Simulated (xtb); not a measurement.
xtb input:

```bash
xtb mol.xyz --gfn 1 --sp --chrg 0 --uhf 1
```
mol.xyz:
```
3

O      0.05868076     0.71529811    -0.05163121
O      0.04226471    -0.60960507    -0.00105923
H     -0.80756382    -0.84554439     0.42152350
```

What final total energy does it print?

-9.71734 Eh (GFN1-xTB).
